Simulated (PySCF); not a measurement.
Identify the compound

An unknown has the formula C₅H₁₀O. Its calculated NMR data are:

1H NMR (500 MHz, computed): δ 9.50 (s, 1H), 0.97 (s, 9H).

13C{1H} NMR (computed): δ 209.4 (CH), 42.7 (C), 24.3 (CH3, 3C).

[PySCF 2.14.0 with density-fitted response routines: spin–spin couplings from B3LYP/pcJ-1 (without the spin–dipole term); shielding tensors at PBE0/pcSseg-1 (GIAO); geometry from PBE0-D3(BJ)/def2-SVP; one conformer; relativity neglected; averaged over atoms made equivalent by symmetry, fast rotation or ring inversion; no solvent model]

Referencing at the same level of theory: TMS for 1H (σ = 31.27 ppm), 13C (σ = 184.41 ppm).

Task: Which of these isomers gave the spectra?
A. OCC1CCC1
B. C=COC(C)C
C. CC(=O)C(C)C
D. CCCC(C)=O
E. CC(C)(C)C=O

Result: E. 

- Rings plus π bonds: 1 (no ring in the answer).
- 3 carbon signals for 5 carbons: some carbons are equivalent by symmetry or fast rotation.
- Carbon types of the structure: 1 × C, 1 × CH, 3 × CH3, which accounts for all hydrogens.
- δC 209.4: aldehyde carbonyl carbon; the double bond to the heteroatom, with no lone-pair donor beside it, deshields it most.
- δC 42.7: quaternary sp3 carbon α to a carbonyl; the adjacent C=O deshields it moderately.
- δC 24.3: methyl carbon; a saturated carbon with 1 carbon neighbour and no heteroatom attached.
- δH 9.50: hydrogen on an aldehyde carbonyl carbon; the formyl region, downfield of aromatic protons.
- δH 0.97: hydrogen on a methyl carbon.

The others: C=COC(C)C would give 4 carbon signals, not 3; CCCC(C)=O would give 5 carbon signals, not 3; OCC1CCC1 would give 4 carbon signals, not 3; CC(=O)C(C)C would give 4 carbon signals, not 3.

Shifts are as computed. Against solution values, carbons near 30 ppm lie about +2 ppm off and those near 130 ppm about +5 ppm. Of 1211 compounds with measured shifts, 218 miss one by over three times the rms of a fit or turn the order of signals round; such compounds aren't used in these exercises.

Wall times with 16 atoms in the input: PBE0/pcSseg-1 NMR shielding (5 runs), 11 to 17 s each; B3LYP/pcJ-1 indirect spin-spin coupling, 48 s. They ran on one thread of Arm Neoverse V2 (where recorded). Each time covers all that its run computed. Some hosts were shared, so the times are rough.
